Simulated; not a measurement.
The cluster C₄. Total charge 0; triplet. Geometry r2SCAN-D4/def2-TZVP, that of the charge +1 doublet.

```xyz
4

C    -0.5840    0.5688   -0.7947
C     0.6947   -0.5250    0.8184
C    -0.3682    0.4586    0.5619
C     0.2574   -0.5024   -0.5856
```

At PBE0-D4/def2-TZVP a singlet of charge 0 lies 0.45 eV below the triplet at the same geometry. The structure comes from a short search, and lower isomers may exist.

Task: Estimate the α-spin orbital energies around the gap (eV) with PBE-D4/def2-TZVP, r2SCAN-D4/def2-TZVP, PBE0-D4/def2-TZVP.

Result: 
```csv
orbital,PBE-D4/def2-TZVP,r2SCAN-D4/def2-TZVP,PBE0-D4/def2-TZVP
HOMO−5,-11.78,-12.15,-13.29
HOMO−4,-11.03,-11.37,-12.54
HOMO−3,-10.51,-11.13,-12.43
HOMO−2,-7.84,-8.19,-9.19
HOMO−1,-7.54,-8.02,-9.03
HOMO,-6.08,-6.49,-7.31
LUMO,-4.49,-4.16,-3.30
LUMO+1,-2.67,-2.44,-1.68
LUMO+2,-0.69,-0.41,0.37
LUMO+3,2.08,2.92,2.98
LUMO+4,2.97,3.91,3.76
LUMO+5,3.40,4.39,4.19
β HOMO,-7.03,-7.13,-7.91
β LUMO,-5.81,-5.60,-4.94
```

Time and hardware: 3 timed runs behind this (inputs of 4 atoms) took 0.95 to 2.2 s of wall time each, on 4 threads of Arm Neoverse V1. The hosts were shared, and the program was a development build.
